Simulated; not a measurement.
# C4H6S (2,5-dihydrothiophene): BCCD(T)/6-31G(d) (spherical functions)

What is the vertical singlet–triplet gap of C4H6S (2,5-dihydrothiophene) at BCCD(T)/6-31G* (spherical functions)? 

The calculation is run with an electronic-structure code.

59 further runs of the same task are left out: 59 set aside as unsound or not needed. Runs told in other sessions of the task aren't counted.

## Step 1: The molecule

C4H6S has 11 atoms, charge 0, and is taken as a singlet. SMILES: `C1=CCSC1`. Geometry: relaxed at PBE0-D4/def2-TZVP. This is one conformer, not always the lowest.

Bond lengths: C1–C2 1.324 Å, C2–C3 1.492 Å, C3–S4 1.820 Å, C1–C5 1.492 Å, S4–C5 1.820 Å, C1–H6 1.085 Å, C2–H7 1.085 Å, C3–H8 1.094 Å, C3–H9 1.094 Å, C5–H10 1.094 Å, C5–H11 1.094 Å. Some angles: C1–C2–C3 117.0°, C2–C1–C5 117.0°, C2–C3–S4 105.6°, C3–S4–C5 94.7°, C1–C5–S4 105.6°, C1–C2–H7 123.1°, C3–C2–H7 119.9°, C2–C1–H6 123.1°, C5–C1–H6 119.9°, C2–C3–H8 111.7°.

## Step 2: A single-point energy at BCCD(T)/6-31G(d) (spherical functions)

File job.yaml:

```yaml
crystal:
  periodic: [false, false, false]
  atoms:
    - {symbol: C, position_ang: [0.296770, 1.008890, -0.199060]}
    - {symbol: C, position_ang: [0.410020, 0.329960, 0.931960]}
    - {symbol: C, position_ang: [-0.090630, -1.075180, 0.931040]}
    - {symbol: S, position_ang: [-0.722310, -1.370020, -0.750060]}
    - {symbol: C, position_ang: [-0.319610, 0.297940, -1.356520]}
    - {symbol: H, position_ang: [0.627710, 2.036170, -0.309910]}
    - {symbol: H, position_ang: [0.842390, 0.748930, 1.834540]}
    - {symbol: H, position_ang: [0.705260, -1.789120, 1.163490]}
    - {symbol: H, position_ang: [-0.890310, -1.220880, 1.663500]}
    - {symbol: H, position_ang: [0.368070, 0.232880, -2.205080]}
    - {symbol: H, position_ang: [-1.227380, 0.800440, -1.703890]}
basis:
  gaussian:
    orbitals: 6-31G_st_-spherical.json
accuracy: high
magnetization:
  spin_polarized: false
scf:
  omitted_lower_state_checks: [cluster_reference, increment]
correlation:
  method: bccd_t
  frozen_orbitals: {C: 1, H: 0, S: 5}
```

The basis set 6-31G* is read from a file made from the Basis Set Exchange's data (not shown).

Run with:

```
$ dft run job.yaml --threads 1 --pin off --max-ram 3480MiB --events-out events.jsonl --progress --plain --runs-dir runs
```

What it wrote, cut to the lines that bear on the results:

```text
Warning: RAYON_NUM_THREADS=1 ignored (pool sized by the plan → 1); use --threads N
Functional definition: HF
  name "HF"
[...]
2142 factors; integrals over basis functions are off by at most 3.7e-9 eV
[...]
mean field -15033.00833408 eV, -552.4528665384 hartree, gradient 2.4e-8 eV, S^2 0.000000; 0 other end points of the search recorded, 0 dependent functions left out
9 core orbitals not correlated: weight in the atoms' cores, before any rotation towards them, 1.000 or more for the frozen orbitals, at most 0.000 for the correlated occupied ones
reference -15033.00833408 eV, -552.4528665384 hartree; 14, 14 occupied and 63, 63 virtual orbitals, 2142 factors
second order -17.02730560 eV of doubles, -0.00000000 eV of singles
cycle   1  -17.79428298 eV  change   -7.7e-1 eV  update   9.5e-2
[...]
cycle  19  -18.37789499 eV  change    1.1e-9 eV  update   2.2e-9
perturbative correction -0.69966659 eV, -0.0257122731 hartree
Total energy: -15052.08589566 eV, -553.1539539952 hartree
Checks for a lower state left out: cluster_reference, increment
```

Wall time 31 s (1 thread of Arm Neoverse V2, shared host); peak memory 0.7 GiB.

## Step 3: The triplet

File molecule.yaml:

```yaml
crystal:
  periodic: [false, false, false]
  atoms:
    - {symbol: C, position_ang: [0.296770, 1.008890, -0.199060]}
    - {symbol: C, position_ang: [0.410020, 0.329960, 0.931960]}
    - {symbol: C, position_ang: [-0.090630, -1.075180, 0.931040]}
    - {symbol: S, position_ang: [-0.722310, -1.370020, -0.750060]}
    - {symbol: C, position_ang: [-0.319610, 0.297940, -1.356520]}
    - {symbol: H, position_ang: [0.627710, 2.036170, -0.309910]}
    - {symbol: H, position_ang: [0.842390, 0.748930, 1.834540]}
    - {symbol: H, position_ang: [0.705260, -1.789120, 1.163490]}
    - {symbol: H, position_ang: [-0.890310, -1.220880, 1.663500]}
    - {symbol: H, position_ang: [0.368070, 0.232880, -2.205080]}
    - {symbol: H, position_ang: [-1.227380, 0.800440, -1.703890]}
basis:
  gaussian: {orbitals: 6-31G_st_-spherical.json}
magnetization: {spin_polarized: true, initial_magnetization: 2}
correlation: {method: bccd_t, frozen_orbitals: {C: 1, H: 0, S: 5}}
accuracy: high
scf: {omitted_lower_state_checks: [cluster_reference, increment]}
```

The basis set 6-31G* is read from a file made from the Basis Set Exchange's data (not shown).

Run with:

```
$ dft run molecule.yaml --threads 1 --pin off --max-ram 3480MiB --events-out events.jsonl --progress --plain --runs-dir runs
```

What it wrote, cut to the lines that bear on the results:

```text
Warning: RAYON_NUM_THREADS=1 ignored (pool sized by the plan → 1); use --threads N
Functional definition: HF
  name "HF"
[...]
2142 factors; integrals over basis functions are off by at most 3.7e-9 eV
[...]
mean field -15029.43582337 eV, -552.3215791913 hartree, gradient 1.5e-8 eV, S^2 2.023046; 2 other end points of the search recorded, 0 dependent functions left out
9 core orbitals not correlated: weight in the atoms' cores, before any rotation towards them, 1.000 or more for the frozen orbitals, at most 0.000 for the correlated occupied ones
reference -15029.43582337 eV, -552.3215791913 hartree; 15, 13 occupied and 62, 64 virtual orbitals, 2142 factors
second order -15.75644147 eV of doubles, -0.00000000 eV of singles
cycle   1  -16.80592700 eV  change    -1.0e0 eV  update   9.1e-2
[...]
cycle  25  -17.35905777 eV  change  -9.8e-10 eV  update   3.3e-9
perturbative correction -0.58205377 eV, -0.0213900813 hartree
Total energy: -15047.37693490 eV, -552.9809028792 hartree
Checks for a lower state left out: cluster_reference, increment
```

Run time: 2.1 min. Hardware: 1 thread of Arm Neoverse V2, shared host; peak memory 1.4 GiB.

## Step 4: Summary of results

Level: BCCD(T)/6-31G* (spherical functions), 9 core orbitals frozen.

```
                                            quantity          value
                               singlet: total energy  -553.15395 Eh
singlet: correlation energy (9 core orbitals frozen)     -701.1 mEh
                             singlet: (T) correction     -25.71 mEh
                               triplet: total energy  -552.98090 Eh
triplet: correlation energy (9 core orbitals frozen)     -659.3 mEh
                             triplet: (T) correction     -21.39 mEh
          triplet: ⟨S²⟩ of the reference determinant          2.023
    vertical energy of the triplet above the singlet       4.709 eV
```

What this shows: At this shape the triplet lies 4.71 eV (109 kcal/mol) above the singlet. The triples (singlet) make up 3.7 % of the correlation energy. The triples (triplet) make up 3.2 % of the correlation energy.
